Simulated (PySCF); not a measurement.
These are PBE-D3(BJ)/def2-TZVP // B3LYP-D3(BJ)/def2-TZVP run with PySCF values and carry that method's errors. Isolated molecules, 0 K electronic values unless said otherwise. Excitations are Tamm–Dancoff values on a coarser integration grid. The basis has no diffuse functions, so Rydberg states are missing or too high.

Reference species (SMILES): `CC1(C)C=C1` (neutral, multiplicity 1).

```json
{
  "T1 excitation (TDA)": "4.21 eV",
  "HOMO–LUMO gap": "5.15 eV",
  "S1 oscillator strength": "0.004"
}
```

Changed species: `C1C2(C1)CC2`.

Task: Predict the effect on the T1 excitation (TDA), HOMO–LUMO gap and S1 oscillator strength.

Result: the T1 excitation (TDA) increases by 3.16 eV, to 7.37 eV; the HOMO–LUMO gap rises by 2.43 eV, to 7.58 eV; the S1 oscillator strength stays essentially unchanged.
